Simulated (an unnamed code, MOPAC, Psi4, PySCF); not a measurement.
Noncovalent pair: H2S (SMILES S) (first 3 atoms) with H2S (SMILES S); geometry from B3LYP-D3(BJ)/def2-TZVP, rigid monomers moved along the line of their centres of mass till S1···H5 is 2.44 Å.
(charge 0, multiplicity 1):
```xyz
6

S     -0.5316    -0.1702    -0.0467
H      0.1357     0.9816    -0.2242
H      0.5117    -0.9104    -0.4554
S      0.9854    -0.4252     3.4054
H      0.3316    -0.3335     2.2308
H     -0.0951    -0.9030     4.0425
```

Counterpoise-corrected where a basis set is named; no monomer relaxation. Rows marked so take none.

Correlated levels freeze the cores. Rows in 6-31G* carry no dispersion term and start afresh at each structure (6-31G* with six Cartesian d functions). The state that PM7 reach isn't checked; PM7 holds dispersion and hydrogen-bond terms.

The values were computed with the unnamed code (Gaussian basis) for Hartree–Fock, density functionals and correlated methods; MOPAC for PM7 (differences of heats of formation); Psi4 for SAPT; PySCF for 6-31G* rows, the dispersion terms. Values without a source in brackets are computed.

```json
[
 {"level": "PM7", "interaction energy (meV)": "14.6"},
 {"level": "HF/6-31G*", "interaction energy (meV)": "89.6"},
 {"level": "PBE-D4/def2-TZVPPD", "interaction energy (meV)": "-93.0"},
 {"level": "BP86/6-31G* (no counterpoise)", "interaction energy (meV)": "-42.1"},
 {"level": "r2SCAN/def2-TZVPPD", "interaction energy (meV)": "-44.9"},
 {"level": "r2SCAN-D3(BJ)/def2-TZVPPD", "interaction energy (meV)": "-59.7"},
 {"level": "B3LYP/6-31G*", "interaction energy (meV)": "-3.5"},
 {"level": "CCSD(T)/aug-cc-pV(D+d)Z", "interaction energy (meV)": "0.6"},
 {"level": "SAPT0/jun-cc-pV(D+d)Z", "interaction energy (meV)": "?"}
]
```

### Question
Complete the blanks.

### Answer

- SAPT0/jun-cc-pV(D+d)Z, interaction energy (meV): 2.9

The unnamed code is a quantum-chemistry and plane-wave program.
